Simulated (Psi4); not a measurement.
# BSiH5 (boranylsilane) at B3LYP/aug-cc-pVDZ (sweep point 3)

Aim: the vertical ionisation energy of BSiH5 (boranylsilane) at B3LYP/aug-cc-pVDZ (sweep point 3), from 2 runs. 

The results are computed with Psi4 1.11.

4 further runs of the same task are left out: 4 set aside as unsound or not needed.

## Step 1: The molecule

The species is BSiH5 (7 atoms), meant as a singlet with charge 0. As SMILES, `B[SiH3]`. Geometry: relaxed at PBE0-D4/def2-TZVP.

Bond lengths: B1–Si2 2.010 Å, B1–H3 1.196 Å, B1–H4 1.195 Å, Si2–H5 1.492 Å, Si2–H6 1.492 Å, Si2–H7 1.487 Å. Angles: B1–Si2–H5 108.8°, B1–Si2–H6 108.8°, B1–Si2–H7 115.1°, Si2–B1–H3 118.9°, Si2–B1–H4 123.6°, H5–Si2–H6 107.3°, H5–Si2–H7 108.3°, H6–Si2–H7 108.3°, H3–B1–H4 117.5°.

## Step 2: The energy at B3LYP/aug-cc-pVDZ (sweep point 3)

File bh5si.dat:

```
memory 1600 mb

molecule molecule1 {
  0 1
  B     -0.043200    -1.189000     0.204300
  Si     0.089100     0.785300    -0.148500
  H     -1.126000    -1.690600     0.290100
  H      0.906400    -1.902500     0.335400
  H     -0.616000     1.093400    -1.427200
  H     -0.623600     1.516700     0.939600
  H      1.474500     1.318800    -0.239500
  symmetry c1
}

set basis aug-cc-pVDZ
set puream true
set scf_type pk
set dft_radial_points 35
set dft_spherical_points 110

energy_value, wavefunction = energy('b3lyp', return_wfn=True)
print_variables()
```

On the command line:

```sh
$ psi4 -i bh5si.dat -o bh5si.out -n 1
```

bh5si.out:

```text
[...]
  Running in c1 symmetry.
[...]
  Nuclear repulsion =   47.564448936710967
[...]
  Multiplicity = 1
[...]
  Nalpha       = 12
  Nbeta        = 12
[...]
    Number of basis functions: 95
[...]
   @RKS iter   1:  -317.22072064541896   -5.54369e-01   3.56152e-03 DIIS/ADIIS
[...]
   @RKS iter   7:  -317.31935469511279   -1.66101e-08   2.07191e-07 DIIS
[...]
    Orbital Energies [Eh]
    ---------------------
    Doubly Occupied:
       1A    -66.128611     2A     -6.782054     3A     -5.277733
       4A     -3.636527     5A     -3.636279     6A     -3.635334
       7A     -0.562649     8A     -0.484878     9A     -0.374148
      10A     -0.352037    11A     -0.335809    12A     -0.304161
[...]
  @RKS Final Energy:  -317.31935469511279
   => Energetics <=
    Nuclear Repulsion Energy =             47.5644489367109671
    One-Electron Energy =                -531.3046540858906610
    Two-Electron Energy =                 188.0386520914696007
    DFT Exchange-Correlation Energy =     -21.6178016374026782
    Empirical Dispersion Energy =           0.0000000000000000
    VV10 Nonlocal Energy =                  0.0000000000000000
    Total Energy =                       -317.3193546951127928
[...]
 Multipole Moments:
 ------------------------------------------------------------------------------------
     Multipole            Electronic (a.u.)      Nuclear  (a.u.)        Total (a.u.)
 ------------------------------------------------------------------------------------
 L = 1.  Multiply by 2.5417464519 to convert [e a0] to [Debye]
 Dipole X            :          0.1236647           -0.1158999            0.0077648
 Dipole Y            :         -0.8123398            0.6794414           -0.1328984
 Dipole Z            :          0.1459231           -0.1220477            0.0238754
 Magnitude           :                                                    0.1352491
[...]
```

It took 4.5 s on 1 thread of Intel Xeon Platinum 8559C (Emerald Rapids), shared host; peak memory 0.5 GiB.

## Step 3: The doublet cation

File input.in:

```
memory 1600 MB

molecule molecule1 {
  1 2
  B     -0.043200    -1.189000     0.204300
  Si     0.089100     0.785300    -0.148500
  H     -1.126000    -1.690600     0.290100
  H      0.906400    -1.902500     0.335400
  H     -0.616000     1.093400    -1.427200
  H     -0.623600     1.516700     0.939600
  H      1.474500     1.318800    -0.239500
  symmetry c1
}

set {
  basis                aug-cc-pVDZ
  reference            uks
  puream               true
  scf_type             pk
  dft_radial_points    35
  dft_spherical_points 110
  maxiter              150
}

energy_value, wavefunction = energy('b3lyp', return_wfn=True)
```

On the command line:

```sh
$ psi4 -n 1 input.in input.out
```

input.out:

```text
[...]
  Running in c1 symmetry.
[...]
  Nuclear repulsion =   47.564448936710967
[...]
  Multiplicity = 2
[...]
  Nalpha       = 12
  Nbeta        = 11
[...]
    Number of basis functions: 95
[...]
   @UKS iter   1:  -316.85765685200795   -1.91305e-01   2.48856e-03 ADIIS/DIIS
[...]
   @UKS iter  11:  -316.92113895188390   -2.84861e-08   7.98182e-07 DIIS
[...]
   @S^2 Observed:                7.525183062E-01
[...]
    Orbital Energies [Eh]
    ---------------------
    Alpha Occupied:
       1A    -66.409874     2A     -7.090736     3A     -5.557058
       4A     -3.921492     5A     -3.913052     6A     -3.912552
       7A     -0.847274     8A     -0.745755     9A     -0.636653
      10A     -0.604889    11A     -0.594602    12A     -0.577206
    Alpha Virtual:
      13A     -0.357213    14A     -0.192168    15A     -0.180162
      16A     -0.164403    17A     -0.163143    18A     -0.126173
      19A     -0.116616    20A     -0.107912    21A     -0.106000
      22A     -0.078867    23A     -0.077505    24A     -0.070057
      25A     -0.064200    26A     -0.060960    27A     -0.048492
[...]
  @UKS Final Energy:  -316.92113895188390
   => Energetics <=
    Nuclear Repulsion Energy =             47.5644489367109671
    One-Electron Energy =                -524.7963284745792407
    Two-Electron Energy =                 181.6754181778598536
    DFT Exchange-Correlation Energy =     -21.3646775918755054
    Empirical Dispersion Energy =           0.0000000000000000
    VV10 Nonlocal Energy =                  0.0000000000000000
    Total Energy =                       -316.9211389518839042
[...]
 Multipole Moments:
 ------------------------------------------------------------------------------------
     Multipole            Electronic (a.u.)      Nuclear  (a.u.)        Total (a.u.)
 ------------------------------------------------------------------------------------
 L = 1.  Multiply by 2.5417464519 to convert [e a0] to [Debye]
 Dipole X            :          0.0358737           -0.1158999           -0.0800261
 Dipole Y            :         -1.3506464            0.6794414           -0.6712051
 Dipole Z            :          0.2419109           -0.1220477            0.1198633
 Magnitude           :                                                    0.6865039
[...]
```

Run time: 5.7 s. Hardware: 1 thread of Intel Xeon Platinum 8559C (Emerald Rapids), shared host; peak memory 0.51 GiB.

## Step 4: Summary of results

At B3LYP/aug-cc-pVDZ (sweep point 3):

| quantity | value |
| --- | --- |
| singlet BSiH5: total energy | -317.31935 Eh |
| singlet BSiH5: dipole moment | 0.34 D |
| singlet BSiH5: HOMO energy | -8.28 eV |
| singlet BSiH5: LUMO energy | -2.68 eV |
| singlet BSiH5: HOMO–LUMO gap | 5.60 eV |
| doublet cation: total energy | -316.92114 Eh |
| doublet cation: HOMO energy (highest over α and β) | -15.47 eV |
| doublet cation: LUMO energy (lowest over α and β) | -13.38 eV |
| doublet cation: ⟨S²⟩ | 0.753 |
| vertical ionisation energy (to the doublet cation) | 10.836 eV |

Removing an electron at fixed nuclei costs 10.84 eV (250 kcal/mol). The negative HOMO energy of the first species, 8.28 eV, lies 2.56 eV below that difference.
